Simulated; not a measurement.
# SiNHO+ (doublet): from Hartree-Fock to the top rungs, cc-pVDZ

An exercise on one series of results from a longer session: the logs are not shown, and one member is left open.

The runs use an electronic-structure code, Gaussian basis; cc-pVDZ, core rule «outside noble gas», up to 7 orbitals frozen.

The runs, in order: UHF; CCSD(T) on ROHF; CCSD(T) on UHF; BCCD(T) on ROHF; CISD as a restricted active space (open shells left free, so some higher excitations enter); CCSDT(Q) on ROHF; CCSDT(Q) on UHF.

31 further runs of the same task are left out: 4 for a known fault of the program, 8 that didn't finish, 19 set aside as unsound or not needed. Runs told in other sessions of the task aren't counted.

### What is computed

The geometry is a PBE0/def2-TZVP stationary point (not a proven minimum) of the parent state, kept for this charge and spin.

4 atoms, charge 1, spin multiplicity 2.

Atoms are counted from 1 here; the program's logs count them from 0.

Bond lengths: O1–N2 1.191 Å, N2–Si3 1.782 Å, Si3–H4 1.519 Å. Angles: O1–N2–Si3 136.4°, N2–Si3–H4 90.8°.

Coordinates:

```xyz
4
HNOSi
O     0.00000   -0.14430    1.62408
N     0.00000    0.38087    0.55557
Si    0.00000   -0.15398   -1.14407
H     0.00000    1.28839   -1.62133
```

The first run:

File in.yaml:

```yaml
crystal:
  periodic: [false, false, false]
  atoms:
    - {symbol: O, position_ang: [0.000000, -0.144299, 1.624079]}
    - {symbol: N, position_ang: [0.000000, 0.380867, 0.555568]}
    - {symbol: Si, position_ang: [0.000000, -0.153981, -1.144069]}
    - {symbol: H, position_ang: [0.000000, 1.288393, -1.621334]}
basis:
  gaussian: {orbitals: cc-pVDZ}
total_charge: 1
magnetization: {spin_polarized: true, initial_magnetization: 1}
hamiltonian: {xc: hf}
output: {orbitals: {seedname: orbitals}}
```

On the command line:

```sh
dft run in.yaml --threads 1 --pin off --events-out ev --progress --plain --max-ram 2393MiB
```

Among the steps run: UHF; CCSD(T) on ROHF; CCSD(T) on UHF; BCCD(T) on ROHF; CISD as a restricted active space (open shells left free, so some higher excitations enter); CCSDT(Q) on ROHF; CCSDT(Q) on UHF.

One table of the session follows, with a row left open; its other results are not shown here.

It belongs to the step «Misses and costs». 

| method | from RCCSDT(Q) (meV) |
| --- | --- |
| ROHF | +13105.4 |
| UHF | +12429.3 |
| RMP2 | +1173.3 |
| UMP2 | +1846.3 |
| CISD | +2275.4 |
| RCCSD | +802.9 |
| UCCSD | ? |
| RCCSD(T) | +186.4 |
| UCCSD(T) | +251.7 |
| BCCD(T) | +178.1 |
| RCCSDT | +113.8 |
| UCCSDT | +127.7 |
| RCCSDT(Q) | 0 |
| UCCSDT(Q) | -14.0 |

Estimate the missing values for UCCSD.

The run gave: from RCCSDT(Q) (meV): +838.6. In the column «from RCCSDT(Q) (meV)» it lies between RCCSD (+802.9) and RMP2 (+1173.3).

The program flags RCCSD(T), UCCSD(T), BCCD(T) as in doubt (see the logs), so read those rows with care; the flags are large difference, large orbital response.

Caveats from the session: The determinant of HF (⟨S²⟩ 1.48) is far from a pure spin state, so its energy mixes those of several spin states; that is harmless only where they are near-degenerate. The determinant of CCSD(T) (⟨S²⟩ 1.48) is far from a pure spin state, so its energy mixes those of several spin states; high orders of coupled cluster remove much of that, low ones don't. The determinant of CCSDT(Q) (⟨S²⟩ 1.48) is far from a pure spin state, so its energy mixes those of several spin states; high orders of coupled cluster remove much of that, low ones don't. The program flags RCCSD(T), UCCSD(T), BCCD(T) as in doubt, so read those rows with care; the flags are large difference, large orbital response. Restricted and unrestricted rows rest on different reference determinants; a gap between their highest levels can come from leftover correlation error, from unlike frozen cores or from another state. Warnings in the runs' records: large orbital response.

Timing: 7 timed runs behind this (inputs of 4 atoms) took 4 s to 2.4 min of wall time each (median 19 s), on one thread of Arm Neoverse V2. Among them: BCCD(T)/cc-pVDZ, 15 s; CCSD(T)/cc-pVDZ (2 runs), 19 to 41 s each; CCSDT(Q)/cc-pVDZ (2 runs), 2.1 to 2.4 min each. Each time covers all that its run computed. The hosts were shared, so the times are rough. The program was a development build.
